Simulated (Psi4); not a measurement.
**[C4H3]− (SMILES [C-]#CC=C): MP3/6-311+G(d,p)**

Aim: the vertical ionisation energy of [C4H3]− at MP3/6-311+G**, from 2 runs. 

The calculation is run with Psi4 1.11.

2 further runs of the same task are left out: 2 set aside as unsound or not needed.

## 1. The molecule

[C4H3]− has 7 atoms, charge -1, and is taken as a singlet. As SMILES, `[C-]#CC=C`. The coordinates come from a GFN2-xTB relaxation.

Bond lengths: C1–C2 1.243 Å, C2–C3 1.404 Å, C3–C4 1.347 Å, C3–H5 1.105 Å, C4–H6 1.088 Å, C4–H7 1.083 Å. Angles: C1–C2–C3 178.3°, C2–C3–C4 126.8°, C2–C3–H5 116.6°, C4–C3–H5 116.6°, C3–C4–H6 122.7°, C3–C4–H7 121.7°, H6–C4–H7 115.6°.

## 2. The energy at MP3/6-311+G(d,p)

job.in reads:

```
memory 1600 MB

molecule m {
  -1 1
  C      0.293800    -2.354170     1.130910
  C      0.337710    -1.207660     0.651460
  C      0.428790     0.087130     0.117290
  C     -0.540160     0.763980    -0.529060
  H      1.396150     0.605960     0.239620
  H     -0.395300     1.769530    -0.917410
  H     -1.521000     0.335230    -0.692800
  symmetry c1
}

set puream true
set e_convergence 1e-09
set d_convergence 1e-08
set scf_type pk
set num_frozen_docc 4
set mp_type conv

energy_value = energy('mp3/6-311+G**')
```

Started as:

```bash
$ psi4 -n 1 job.in job.out
```

job.out:

```text
[...]
  Running in c1 symmetry.
[...]
  Nuclear repulsion =   83.181317088831648
[...]
  Multiplicity = 1
[...]
  Nalpha       = 14
  Nbeta        = 14
[...]
    Number of basis functions: 106
[...]
   @RHF iter   1:  -152.96646826675797   -1.12747e+00   4.69264e-03 DIIS/ADIIS
[...]
   @RHF iter  14:  -153.13726095237797   -3.09797e-12   3.86504e-09 DIIS
[...]
    Orbital Energies [Eh]
    ---------------------
    Doubly Occupied:
       1A    -11.097054     2A    -11.062355     3A    -10.986860
       4A    -10.974959     5A     -0.898057     6A     -0.764571
       7A     -0.642006     8A     -0.502809     9A     -0.448206
      10A     -0.363858    11A     -0.262199    12A     -0.188699
      13A     -0.141053    14A     -0.113329
[...]
  @RHF Final Energy:  -153.13726095237797
   => Energetics <=
    Nuclear Repulsion Energy =             83.1813170888316478
    One-Electron Energy =                -375.7451205939640886
    Two-Electron Energy =                 139.4265425527544835
    Total Energy =                       -153.1372609523779715
[...]
 Multipole Moments:
 ------------------------------------------------------------------------------------
     Multipole            Electronic (a.u.)      Nuclear  (a.u.)        Total (a.u.)
 ------------------------------------------------------------------------------------
 L = 1.  Multiply by 2.5417464519 to convert [e a0] to [Debye]
 Dipole X            :          0.7571278           -0.8027705           -0.0456427
 Dipole Y            :         -1.6715131            4.1836086            2.5120956
 Dipole Z            :          1.0039376           -2.1153163           -1.1113787
 Magnitude           :                                                    2.7473387
[...]
	SCS-MP2 Total Energy (a.u.)        :  -153.67536127444706
	SOS-MP2 Total Energy (a.u.)        :  -153.66996020347742
[...]
	SOS-PI-MP2 Total Energy (a.u.)     :  -153.71093706894661
[...]
	MP2 Total Energy (a.u.)            :  -153.68616341638634
[...]
	SCS-MP3 Total Energy (a.u.)        :  -153.67950818652531
[...]
	MP3 Total Energy (a.u.)            :  -153.70275106469941
[...]
```

It took 18 s on 1 thread of Intel Xeon Platinum 8259CL at 2.50GHz (Skylake/Cascade Lake), shared host; peak memory 1.3 GiB.

## 3. Doublet neutral C4H3

job.json reads:

```json
{
 "schema_name": "qcschema_input",
 "schema_version": 1,
 "molecule": {
  "schema_name": "qcschema_molecule",
  "schema_version": 2,
  "symbols": ["C", "C", "C", "C", "H", "H", "H"],
  "geometry": [0.55520154, -4.44873655, 2.13711017, 0.63817941, -2.28214665, 1.23108098, 0.81029566, 0.16465184, 0.22164598, -1.02075446, 1.44371296, -0.9997785, 2.63834113, 1.14509844, 0.45281617, -0.74700874, 3.34392707, -1.73365364, -2.87427344, 0.63349289, -1.30920226],
  "molecular_charge": 0,
  "molecular_multiplicity": 2,
  "fix_symmetry": "c1",
  "fix_com": true,
  "fix_orientation": true
 },
 "driver": "energy",
 "model": {
  "method": "mp3",
  "basis": "6-311+G**"
 },
 "keywords": {
  "reference": "uhf",
  "puream": true,
  "e_convergence": 1e-09,
  "d_convergence": 1e-08,
  "scf_type": "pk",
  "num_frozen_docc": 4,
  "maxiter": 200,
  "mp_type": "conv"
 }
}
```

Started as:

```bash
$ psi4 --qcschema job.json -n 1 --memory 1600MB
```

stdout:

```text
[...]
  Running in c1 symmetry.
[...]
  Nuclear repulsion =   83.181317189978174
[...]
  Multiplicity = 2
[...]
  Nalpha       = 14
  Nbeta        = 13
[...]
    Number of basis functions: 106
[...]
   @UHF iter   1:  -152.93964615200440   -1.10065e+00   4.05735e-03 ADIIS/DIIS
[...]
   @UHF iter  22:  -153.08179512386545   -3.54703e-11   9.45031e-09 DIIS
[...]
   @S^2 Observed:                1.614057103E+00
[...]
    Orbital Energies [Eh]
    ---------------------
    Alpha Occupied:
       1A    -11.301506     2A    -11.272761     3A    -11.240084
       4A    -11.236541     5A     -1.094301     6A     -1.027532
       7A     -0.841503     8A     -0.693522     9A     -0.630740
      10A     -0.606508    11A     -0.533005    12A     -0.491506
      13A     -0.441893    14A     -0.392495
    Alpha Virtual:
      15A      0.067477    16A      0.083989    17A      0.086028
      18A      0.089725    19A      0.106847    20A      0.124366
      21A      0.126625    22A      0.147641    23A      0.149722
      24A      0.154487    25A      0.165785    26A      0.181997
[...]
  @UHF Final Energy:  -153.08179512386545
   => Energetics <=
    Nuclear Repulsion Energy =             83.1813171899781736
    One-Electron Energy =                -369.6667498308779045
    Two-Electron Energy =                 133.4036375170342694
    Total Energy =                       -153.0817951238654473
  UHF NO Occupations:
  HONO-2 :   12  A 1.8663714
  HONO-1 :   13  A 1.7256376
[...]
 Multipole Moments:
 ------------------------------------------------------------------------------------
     Multipole            Electronic (a.u.)      Nuclear  (a.u.)        Total (a.u.)
 ------------------------------------------------------------------------------------
 L = 1.  Multiply by 2.5417464519 to convert [e a0] to [Debye]
 Dipole X            :         -4.9444645            4.9145919           -0.0298727
 Dipole Y            :         25.9958957          -25.6125920            0.3833037
 Dipole Z            :        -13.1288185           12.9503121           -0.1785065
 Magnitude           :                                                    0.4238852
[...]
	SCS-MP2 Total Energy (a.u.)        :  -153.52124381658146
	SOS-MP2 Total Energy (a.u.)        :  -153.51417411012969
[...]
	SOS-PI-MP2 Total Energy (a.u.)     :  -153.54743403214999
[...]
	MP2 Total Energy (a.u.)            :  -153.53538322948503
[...]
	SCS-MP3 Total Energy (a.u.)        :  -153.52930048553245
[...]
	MP3 Total Energy (a.u.)            :  -153.56760990528900
[...]
```

The result, in JSON:

```text
{
 "driver": "energy",
 "model": {
  "method": "mp3",
  "basis": "6-311+G**"
 },
 "success": true,
 "return_result": -153.567609905289,
 "properties": {
  "calcinfo_nbasis": 106,
  "calcinfo_nmo": 106,
  "calcinfo_nalpha": 14,
  "calcinfo_nbeta": 13,
  "calcinfo_natom": 7,
  "nuclear_repulsion_energy": 83.18131718997817,
  "return_energy": -153.567609905289,
  "scf_one_electron_energy": -369.6667498308779,
  "scf_two_electron_energy": 133.40363751703427,
  "scf_dipole_moment": [-0.02987266406504485, 0.383303684228089, -0.17850646586121854],
  "scf_total_energy": -153.08179512386545,
  "scf_iterations": 22,
  "mp2_same_spin_correlation_energy": -0.12098888541634553,
  "mp2_opposite_spin_correlation_energy": -0.33259922020325255,
  "mp2_singles_energy": 0.0,
  "mp2_doubles_energy": -0.45358810561959806,
  "mp2_correlation_energy": -0.4535881056195876,
  "mp2_total_energy": -153.53538322948503
 }
}
```

Run time: 36 s. Hardware: 1 thread of Intel Xeon Platinum 8259CL at 2.50GHz (Skylake/Cascade Lake), shared host; peak memory 1.3 GiB.

## 4. Outcome

At MP3/6-311+G**, 4 core orbitals frozen:

| quantity | value |
| --- | --- |
| singlet [C4H3]−: total energy | -153.70275 Eh |
| singlet [C4H3]−: HOMO energy (Hartree–Fock orbitals) | -3.08 eV |
| singlet [C4H3]−: LUMO energy (Hartree–Fock orbitals) | 4.88 eV |
| singlet [C4H3]−: HOMO–LUMO gap (to an unbound level, set by the basis) | 7.96 eV |
| singlet [C4H3]−: correlation energy (4 core orbitals frozen) | -565.5 mEh |
| doublet neutral C4H3: total energy | -153.56761 Eh |
| doublet neutral C4H3: HOMO energy (Hartree–Fock orbitals) (highest over α and β) | -10.01 eV |
| doublet neutral C4H3: LUMO energy (Hartree–Fock orbitals) (lowest over α and β) | 0.48 eV |
| doublet neutral C4H3: correlation energy (4 core orbitals frozen) | -485.8 mEh |
| doublet neutral C4H3: ⟨S²⟩ of the reference determinant | 1.614 |
| vertical detachment energy (to the doublet neutral) | 3.677 eV |

Removing an electron at fixed nuclei costs 3.68 eV (355 kJ/mol). ⟨S²⟩ (doublet neutral C4H3) is 1.61 where a pure doublet has 0.75: the reference is spin-contaminated.
